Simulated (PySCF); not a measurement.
## How good is the calculation?

Numbering as in the mapped SMILES `[CH:1]#[C:2][CH2:3][CH2:4][CH3:5]`. Hydrogens are named by the atom that carries them.

The experiment to reproduce: δ ¹³C C2 84.0; C1 68.7; C4 22.2; C3 20.6; C5 13.4; δ ¹H H(C3) 2.10; H(C4) 1.50; H(C5) 0.97 ppm (measured; solution, not stated per compound (mostly CDCl3 or CCl4); Pretsch, Buehlmann, Badertscher, Structure Determination of Organic Compounds, 4th ed. (2009)).

Averaged over atoms made equivalent by symmetry, fast rotation or ring inversion, relativity neglected, no solvent, single conformer. Coordinates at the GFN2-xTB level; PBE0/pcSseg-1 with gauge-including orbitals; PySCF.

(1) Set the calculated values beside the experiment.

(2) How far are the unscaled ¹³C shifts from the references?

(3) How far are the unscaled ¹H shifts from the references?

## Answers

(1) 
Reference values: measured (solution, not stated per compound (mostly CDCl3 or CCl4); Pretsch, Buehlmann, Badertscher, Structure Determination of Organic Compounds, 4th ed. (2009)).
```json
{"atoms": "C2", "quantity": "δ ¹³C", "reference": "84.0", "computed": "89.2", "computed, scaled": "84.8"}
{"atoms": "C1", "quantity": "δ ¹³C", "reference": "68.7", "computed": "74.2", "computed, scaled": "70.2"}
{"atoms": "C4", "quantity": "δ ¹³C", "reference": "22.2", "computed": "28.6", "computed, scaled": "25.7"}
{"atoms": "C3", "quantity": "δ ¹³C", "reference": "20.6", "computed": "23.6", "computed, scaled": "20.9"}
{"atoms": "C5", "quantity": "δ ¹³C", "reference": "13.4", "computed": "17.1", "computed, scaled": "14.4"}
{"atoms": "H(C3)", "quantity": "δ ¹H", "reference": "2.10", "computed": "2.14", "computed, scaled": "2.11"}
{"atoms": "H(C4)", "quantity": "δ ¹H", "reference": "1.50", "computed": "1.66", "computed, scaled": "1.65"}
{"atoms": "H(C5)", "quantity": "δ ¹H", "reference": "0.97", "computed": "1.00", "computed, scaled": "1.04"}
```

Computed shifts are σ(ref) − σ with the named reference compound (TMS for H and C) calculated as an isolated molecule at the same level. The measured values may be among those fitted. Expected solution values come from regression of measured δ (H and C: mostly CDCl3, vs TMS) on computed σ: ¹³C (scatter 2.1 ppm rms, 2.3 ppm with the 13 outliers that the fit left out); ¹H (scatter 0.17 ppm rms, 0.18 ppm with the 4 outliers that the fit left out). A few per cent of atoms miss by over 2 rms, more outside the fitted compound classes.

(2) Mean signed difference +4.76 ppm, mean absolute 4.76 ppm over 5 comparisons; the largest is +6.4 ppm at C4 (sp3 CH2).

(3) Mean signed difference +0.08 ppm, mean absolute 0.08 ppm over 3 comparisons; the largest is +0.16 ppm at H(C4) (hydrogen on an sp3 CH2).

Cost: the PBE0/pcSseg-1 NMR shielding run behind this (13 atoms in its input) took 6.9 s on one thread (processor not recorded).
